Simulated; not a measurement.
The input, for the program:

```yaml
crystal:
  periodic: [false, false, false]
  atoms:
    - {symbol: Ge, position_ang: [0.000000, 0.000000, 1.693800]}
    - {symbol: N, position_ang: [0.000000, 0.000000, -0.024900]}
    - {symbol: Si, position_ang: [0.000000, 0.000000, -1.668900]}
basis:
  gaussian: {orbitals: cc-pVDZ}
magnetization: {spin_polarized: false, initial_magnetization: 5}
hamiltonian: {xc: {name: PBE0}, pseudopotentials: {relativity: none}}
correlation: {method: bccd, electrons: outside_noble_gas}
scf: {lower_state_search: off}
symmetry: c1
output: {forces: true}
```

```sh
$ dft run in.yaml --threads 1 --pin off --events-out ev --progress --plain --max-ram 2393MiB
```

Question: One thing in this input was set wrong on purpose, beside settings that are merely unusual. What is the gravest fault, and what does the program do?

Answer: Unknown input key. How the run ends: refused.
```
Error: YAML parse error: error: line 13 column 1: unknown field `symmetry`, expected one of crystal, accuracy, basis, kpoints, hamiltonian, magnetization, projection, total_charge, correlation, batch, efield, external_charges, scf, relax, neb, saddle, md, ramp, phonons, dielectric, real_time, elastic, magnetic_configurations, gw, evaluate, workflow, output, checkpoint, execution
  --> <input>:13:1
   |
11 | correlation: {method: bccd, electrons: outside_noble_gas}
12 | scf: {lower_state_search: off}
13 | symmetry: c1
   | ^ unknown field `symmetry`, expected one of crystal, accuracy, basis, kpoints, hamiltonian, magnetization, projection, total_charge, correlation, batch, efield, external_charges, scf, relax, neb, saddle, md, ramp, phonons, dielectric, real_time, elastic, magnetic_configurations, gw, evaluate, workflow, output, checkpoint, execution
14 | output: {forces: true}
   |
```

Time and hardware: the BCCD/cc-pVDZ run behind this (3 atoms in its input) lasted 0.03 s of wall time on one thread of Arm Neoverse V1. The host was shared, so the time is rough. The program was a development build.
